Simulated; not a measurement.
A nudged elastic band was laid between two geometries of AlFH4O (7 atoms, charge 0, multiplicity 1).

The calculation used an electronic-structure code, RKS B3LYP-D4/cc-pVDZ.

```json
{"movable images": "7", "climbing image": "yes", "spring": "5.0 eV/Å²", "optimiser": "quadratic models (default)", "start path": "through a guess of the saddle point", "force threshold": "0.05 eV/Å", "iteration limit": "60", "end points": "relaxed"}
```

Initial state:

```xyz
7
Properties=species:S:1:pos:R:3
Al -0.010 0.067 0.110
H -0.012 0.712 1.567
F 1.467 0.193 -0.737
H -1.312 -0.052 -0.801
O 0.086 -1.892 0.682
H -0.603 -2.482 0.335
H 0.168 -2.070 1.633
```

Final state:

```xyz
7
Properties=species:S:1:pos:R:3
Al -0.020 -0.593 -0.322
H 0.175 0.273 2.024
F 1.426 0.256 -0.525
H -1.376 0.154 -0.599
O 0.131 -2.274 0.034
H -0.631 -2.865 0.044
H 0.078 -0.477 2.133
```

Q: Which bonds break or form, and what moves?

A: Bonds broken: Al1–H2, O5–H7. Bonds formed: H2–H7. AlFH4O becomes AlFH2O + H2.

Q: Give the energies along the band, and the barrier.

A: It converged. The highest image is number 4 of 0 to 8, 0.78 eV above the first end and 0.90 eV above the last; the last end lies 0.12 eV below the first. A vibrational analysis at the climbing image gives one clearly imaginary mode, 1230i cm⁻¹: a first-order saddle point. The orbitals stay closed-shell, which can raise the energy where a bond breaks towards radicals; this wasn't checked here.

```
image  path coordinate (Å)  energy (eV)  Al1–H2 (Å)  O5–H7 (Å)  H2–H7 (Å)
    0                 0.00         0.00        1.59       0.97       2.79
    1                 0.36         0.03        1.60       0.97       2.35
    2                 0.72         0.15        1.61       0.98       1.91
    3                 1.08         0.42        1.67       1.02       1.46
    4                 1.44         0.78        1.79       1.26       1.05
    5                 1.82         0.35        2.00       1.66       0.82
    6                 2.20         0.00        2.27       2.06       0.77
    7                 2.58        -0.10        2.48       2.45       0.77
    8                 2.96        -0.12        2.51       2.76       0.76
```

Q: What is the geometry of the highest image?

A: 
```xyz
7
Properties=species:S:1:pos:R:3
Al 0.011 -0.222 -0.080
H 0.036 -0.090 1.703
F 1.485 0.318 -0.708
H -1.352 0.191 -0.747
O 0.142 -1.976 0.594
H -0.577 -2.623 0.518
H 0.038 -1.123 1.510
```

Q: What are the harmonic wavenumbers there?

A: 1230i, 201, 322, 486, 556, 621, 714, 748, 841, 1005, 1368, 1727, 1884, 1953, 3782 cm⁻¹.

Run time: 2.2 min on 1 thread of Arm Neoverse V1 (shared host), peak memory 0.12 GiB.
